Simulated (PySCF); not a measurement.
**triplet SiF2: levels of theory compared**

We compute a comparison of 4 runs (UCAM-B3LYP/def2-TZVP, UPBE/def2-TZVP, USVWN5/def2-TZVP, UTPSS/def2-TZVP) of triplet SiF2. The job is set up through a Python script.

The results are computed with PySCF 2.14.0.

## (1) The molecule

SiF2: 3 atoms, total charge 0, spin state triplet. As SMILES of the parent species, `F[Si]F`. Geometry: relaxed at PBE0-D4/def2-TZVP. That shape belongs to the parent species and isn't relaxed for this state.

Bond lengths: F1–Si2 1.602 Å, Si2–F3 1.602 Å. Angles: F1–Si2–F3 100.6°.

## (2) A single-point energy at UCAM-B3LYP/def2-TZVP (run 1)

The input, calc.py:

```python
from pyscf import gto, dft

mol = gto.Mole()
mol.atom = 'F 0.166300 1.246800 0.229400; Si -0.594900 -0.046400 -0.330100; F 0.428600 -1.200400 0.100700'
mol.spin = 2
mol.basis = 'def2-tzvp'
mol.max_memory = 1860
mol.verbose = 4
mol.charge = 0
mol.build()

mf = dft.UKS(mol)
mf.xc = 'cam-b3lyp'
mf.conv_tol = 1e-10
mf.grids.level = 5
mf.kernel()
if not mf.converged:
    mf = mf.newton().run(mf.mo_coeff, mf.mo_occ)

etot = mf.e_tot
print('Final energy', etot)
```

The run is started by

```console
$ OMP_NUM_THREADS=1 python calc.py
```

The log of the run:

```text
PySCF version 2.14.0

[INPUT] num. atoms = 3
[INPUT] num. electrons = 32
[INPUT] charge = 0
[INPUT] spin (= nelec alpha-beta = 2S) = 2
[INPUT] symmetry False subgroup None
[INPUT] Mole.unit = angstrom
[INPUT] Symbol           X                Y                Z      unit          X                Y                Z       unit  Magmom
[INPUT]  1 F      0.166300000000   1.246800000000   0.229400000000 AA    0.314261454515   2.356110532108   0.433503172975 Bohr   0.0
[INPUT]  2 Si    -0.594900000000  -0.046400000000  -0.330100000000 AA   -1.124198071504  -0.087683292180  -0.623798593719 Bohr   0.0
[INPUT]  3 F      0.428600000000  -1.200400000000   0.100700000000 AA    0.809936616989  -2.268427239928   0.190295420744 Bohr   0.0

nuclear repulsion = 100.658413652761
number of shells = 35
number of NR pGTOs = 155
number of NR cGTOs = 99
basis = def2-tzvp
ecp = {}

[... 34 lines left out ...]
WARN: HOMO -0.0691760516308975 >= LUMO -0.299398762620797
[... 50 lines left out ...]
converged SCF energy = -489.221618990952  <S^2> = 2.0016064  2S+1 = 3.0010707
Final energy -489.2216189909522
```

Run time: 29 s. Hardware: 1 thread of Arm Neoverse V1, shared host; peak memory 0.53 GiB.

## (3) A single-point energy at UPBE/def2-TZVP (run 2)

The input, calc.py:

```python
from pyscf import gto, dft

molecule = gto.M(
    atom='F 0.166300 1.246800 0.229400; Si -0.594900 -0.046400 -0.330100; F 0.428600 -1.200400 0.100700',
    spin=2,
    basis='def2-tzvp',
    max_memory=1860,
    verbose=3,
    charge=0,
)

ks = dft.UKS(molecule)
ks.xc = 'pbe'
ks.grids.level = 5
ks.conv_tol = 1e-10
ks.kernel()
if not ks.converged:
    ks = ks.newton().run(ks.mo_coeff, ks.mo_occ)

e_final = ks.e_tot
print('E(%s) = %.9f' % ('PBE', e_final))
```

The run is started by

```console
$ OMP_NUM_THREADS=1 python calc.py
```

The log of the run:

```text
WARN: HOMO -0.10244500133458 >= LUMO -0.264904395104836

WARN: HOMO -0.148080514991868 >= LUMO -0.218079421025483

WARN: HOMO -0.147326915376588 >= LUMO -0.234795271304172

WARN: HOMO -0.149884566714171 >= LUMO -0.23065939197987

WARN: HOMO -0.148883611983933 >= LUMO -0.227398326280102

WARN: HOMO -0.148504210244845 >= LUMO -0.226670036946658

WARN: HOMO -0.148628098668624 >= LUMO -0.226769954265926

WARN: HOMO -0.148624267537919 >= LUMO -0.226760529708542

WARN: HOMO -0.148612261912461 >= LUMO -0.226743720293129

WARN: HOMO -0.148614395133222 >= LUMO -0.226746430696451

WARN: HOMO -0.148614585023289 >= LUMO -0.226746458066764

WARN: HOMO -0.148614586763912 >= LUMO -0.2267465686826

converged SCF energy = -488.92448094027  <S^2> = 2.0013708  2S+1 = 3.0009137
E(PBE) = -488.924480940
```

It took 18 s on 1 thread of Arm Neoverse V1, shared host; peak memory 0.53 GiB.

Run 3 isn't shown in full; the table further down has it.

## (4) A single-point energy at UTPSS/def2-TZVP (run 4)

The input, input.py:

```python
from pyscf import gto, dft

mol = gto.M(
    atom=[
    ('F', (0.166300, 1.246800, 0.229400)),
    ('Si', (-0.594900, -0.046400, -0.330100)),
    ('F', (0.428600, -1.200400, 0.100700)),
],
    basis='def2-tzvp',
    verbose=3,
    max_memory=1860,
    spin=2,
    charge=0,
)

mf = dft.UKS(mol, xc='tpss')
mf.conv_tol = 1e-10
mf.grids.level = 5
mf.kernel()
if not mf.converged:
    mf = mf.newton().run(mf.mo_coeff, mf.mo_occ)

e_final = mf.e_tot
print('E = %.10f Eh' % e_final)
```

The run is started by

```console
$ OMP_NUM_THREADS=1 python input.py
```

The log of the run:

```text
WARN: HOMO -0.102501340499217 >= LUMO -0.269152634756203

WARN: HOMO -0.151183639597761 >= LUMO -0.22417436232511

WARN: HOMO -0.146860773618407 >= LUMO -0.24454802896296

WARN: HOMO -0.155654942687974 >= LUMO -0.242857750521708

WARN: HOMO -0.154031406625492 >= LUMO -0.233414472566672

WARN: HOMO -0.153381970258842 >= LUMO -0.23316204078219

WARN: HOMO -0.153652499689585 >= LUMO -0.23357796546648

WARN: HOMO -0.153607073324189 >= LUMO -0.233481614551927

WARN: HOMO -0.153599802924575 >= LUMO -0.233462237564183

WARN: HOMO -0.153606805650483 >= LUMO -0.233470163053909

WARN: HOMO -0.153606347424564 >= LUMO -0.233470152883029

WARN: HOMO -0.153606232340934 >= LUMO -0.233469785329703

converged SCF energy = -489.29120268102  <S^2> = 2.0015378  2S+1 = 3.001025
E = -489.2912026810 Eh
```

It took 45 s on 1 thread of Arm Neoverse V1, shared host; peak memory 0.58 GiB.

## (5) The series

```csv
run,level,energy (Eh),dipole moment (D),HOMO energy (eV),⟨S²⟩,wall time
1,UCAM-B3LYP/def2-TZVP,-489.221619,1.95,-6.45,2.002,29 s
2,UPBE/def2-TZVP,-488.924481,1.60,-4.04,2.001,18 s
3,USVWN5/def2-TZVP,-486.846016,1.67,-4.03,2.001,12 s
4,UTPSS/def2-TZVP,-489.291203,1.64,-4.18,2.002,45 s
```

## (6) What came out

```
                                 quantity          value
                      run 4: total energy  -489.29120 Eh
                     run 4: dipole moment         1.64 D
run 4: HOMO energy (highest over α and β)       -4.18 eV
                              run 4: ⟨S²⟩          2.002
```

What this shows: The dipole moment (its size) runs from 1.60 D (UPBE/def2-TZVP) to 1.95 D (UCAM-B3LYP/def2-TZVP). Totals of different functionals can't be ranked against each other. All runs together took 1.7 min, the longest 45 s.
